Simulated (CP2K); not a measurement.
# CH4N (SMILES [CH2]N): GFN1-xTB

What is the vertical ionisation energy of CH4N at GFN1-xTB? 

The results are computed with CP2K 2026.2.

6 further runs of the same task are left out: 4 that didn't finish, 2 set aside as unsound or not needed.

## Step 1: The molecule

CH4N has 6 atoms, charge 0, and is taken as a doublet. SMILES: `[CH2]N`. The shape is that of a PBE0-D4/def2-TZVP optimisation. This is one conformer, not always the lowest.

Bond lengths: C1–N2 1.386 Å, C1–H3 1.082 Å, C1–H4 1.082 Å, N2–H5 1.008 Å, N2–H6 1.008 Å. Angles: C1–N2–H5 115.5°, C1–N2–H6 115.5°, N2–C1–H3 116.9°, N2–C1–H4 116.8°, H5–N2–H6 111.4°, H3–C1–H4 118.6°.

## Step 2: A single-point energy at GFN1-xTB

Input file molecule.xyz:

```xyz
6

C     -0.319900    -0.571400    -0.195400
N      0.368400     0.544400     0.254100
H     -1.285500    -0.763000     0.252600
H      0.275200    -1.412900    -0.523600
H      1.200400     0.778600    -0.264400
H     -0.196500     1.360300     0.430400
```

Input file qs.inp:

```
&FORCE_EVAL
    METHOD Quickstep
    &DFT
        MULTIPLICITY 2
        UKS T
        &QS
            METHOD XTB
            EPS_DEFAULT 1.0E-10
            &XTB
                GFN_TYPE 1
                CHECK_ATOMIC_CHARGES F
            &END
        &END
        &POISSON
            PERIODIC NONE
            POISSON_SOLVER ANALYTIC
        &END
        # self-consistent field
        &SCF
            SCF_GUESS ATOMIC
            EPS_SCF 1.0E-06
            MAX_SCF 80
            &DIAGONALIZATION
                ALGORITHM STANDARD
            &END
            &MIXING
                METHOD BROYDEN_MIXING
                ALPHA 0.3
                NBUFFER 8
            &END
        &END
        # extra output
        &PRINT
            &MOMENTS
                PERIODIC F
                REFERENCE COM
                MAX_MOMENT 1
            &END
            &MO ON
                ENERGIES T
                OCCUPATION_NUMBERS T
                NDIGITS 6
                &EACH
                    QS_SCF 0
                &END
                ADD_LAST NUMERIC
            &END
            &HIRSHFELD OFF
            &END
        &END
    &END
    &SUBSYS
        &CELL
            ABC 18.5 18.8 17
            PERIODIC NONE
        &END
        &TOPOLOGY
            COORD_FILE_NAME molecule.xyz
            COORD_FILE_FORMAT XYZ
            &CENTER_COORDINATES
            &END
        &END
    &END
&END
&GLOBAL
    PROJECT qs
    RUN_TYPE ENERGY
    PRINT_LEVEL MEDIUM
&END
```

Run with:

```sh
$ OMP_NUM_THREADS=1 cp2k.psmp -i qs.inp > qs.out 2>&1
```

Standard output:

```text
CP2K| version string:                                       CP2K version 2026.2
[...]
 GLOBAL| Method name                                                        CP2K
[...]
 GLOBAL| Run type                                                         ENERGY
[...]
                             - Atoms:                                          6
[...]
                             - Spherical basis functions:                     16
[...]
 Number of electrons:                                                          7
[...]
     1 NoMix/Diag. 0.30E+00    0.0     0.16486280        -7.3803015388 -7.38E+00
[...]
    16 Broy./Diag. 0.30E+00    0.0     0.00000006        -7.3943699565 -1.19E-06
  *** SCF run converged in    16 steps ***
[...]
 TB_DIPOLE| Moment [Debye]          0.31488186       1.08638564      -0.27639775
 TB_DIPOLE| Derivative [a.u.]       0.00000000       0.00000000       0.00000000
[...]
 ENERGY| Total FORCE_EVAL ( QS ) energy [hartree]             -7.394369956541452
[...]
```

It took 1.1 s on 1 thread of AMD EPYC 7R43 (Zen 3), shared host; peak memory 0.19 GiB.

## Step 3: The singlet cation

molecule.xyz is that of step 2.

Input file mol.inp:

```
&GLOBAL
  PROJECT mol
  RUN_TYPE ENERGY
  PRINT_LEVEL MEDIUM
&END GLOBAL

&FORCE_EVAL
  METHOD Quickstep
  &DFT
    CHARGE 1
    ! Quickstep
    &QS
      METHOD XTB
      EPS_DEFAULT 1.0E-10
      &XTB
        GFN_TYPE 1
        CHECK_ATOMIC_CHARGES F
      &END XTB
    &END QS
    ! no periodic images
    &POISSON
      PERIODIC NONE
      POISSON_SOLVER ANALYTIC
    &END POISSON
    &SCF
      SCF_GUESS ATOMIC
      EPS_SCF 1.0E-06
      MAX_SCF 80
      &DIAGONALIZATION
        ALGORITHM STANDARD
      &END DIAGONALIZATION
      &MIXING
        METHOD BROYDEN_MIXING
        ALPHA 0.3
        NBUFFER 8
      &END MIXING
    &END SCF
    ! extra output
    &PRINT
      &MOMENTS
        PERIODIC F
        REFERENCE COM
        MAX_MOMENT 1
      &END MOMENTS
      &MO ON
        ENERGIES T
        OCCUPATION_NUMBERS T
        NDIGITS 6
        &EACH
          QS_SCF 0
        &END EACH
        ADD_LAST NUMERIC
      &END MO
      &HIRSHFELD OFF
      &END HIRSHFELD
    &END PRINT
  &END DFT
  ! structure
  &SUBSYS
    ! vacuum box
    &CELL
      ABC 18.5 18.8 17
      PERIODIC NONE
    &END CELL
    &TOPOLOGY
      COORD_FILE_NAME molecule.xyz
      COORD_FILE_FORMAT XYZ
      &CENTER_COORDINATES
      &END CENTER_COORDINATES
    &END TOPOLOGY
  &END SUBSYS
&END FORCE_EVAL
```

Run with:

```sh
$ OMP_NUM_THREADS=1 cp2k.psmp -i mol.inp -o mol.out
```

Standard output:

```text
CP2K| version string:                                       CP2K version 2026.2
[...]
 GLOBAL| Method name                                                        CP2K
[...]
 GLOBAL| Run type                                                         ENERGY
[...]
                             - Atoms:                                          6
[...]
                             - Spherical basis functions:                     16
[...]
 Number of electrons:                                                         12
[...]
     1 NoMix/Diag. 0.30E+00    0.0     0.99877644        -6.8797170405 -6.88E+00
[...]
    15 Broy./Diag. 0.30E+00    0.0     0.00000092        -6.9303954728 -2.63E-06
  *** SCF run converged in    15 steps ***
[...]
 TB_DIPOLE| Moment [Debye]         -0.16801194       0.30478805      -0.59311518
 TB_DIPOLE| Derivative [a.u.]       0.00000000       0.00000000       0.00000000
[...]
 ENERGY| Total FORCE_EVAL ( QS ) energy [hartree]             -6.930395472780448
[...]
```

Wall time 1.1 s (1 thread of AMD EPYC 7R43 (Zen 3), shared host); peak memory 0.19 GiB.

## Step 4: Summary of results

At GFN1-xTB:

| quantity | value |
| --- | --- |
| doublet CH4N: total energy | -7.39437 Eh |
| doublet CH4N: dipole moment (from atomic charges alone) | 1.16 D |
| doublet CH4N: HOMO energy (highest over α and β) | -8.00 eV |
| doublet CH4N: dispersion energy | -2.27 kJ/mol |
| singlet cation: total energy | -6.93040 Eh |
| singlet cation: HOMO energy | -21.60 eV |
| singlet cation: dispersion energy | -2.27 kJ/mol |
| vertical ionisation energy (to the singlet cation) | 12.625 eV |

The vertical ionisation energy comes to 12.63 eV (291 kcal/mol). Only the singlet of the ionised species was computed; a triplet could lie lower. xTB total energies overstate such differences by several eV unless an empirical shift is taken off; none is applied here. The dipole (doublet CH4N) comes from point charges on the atoms alone, without atomic dipoles, so it is partial.
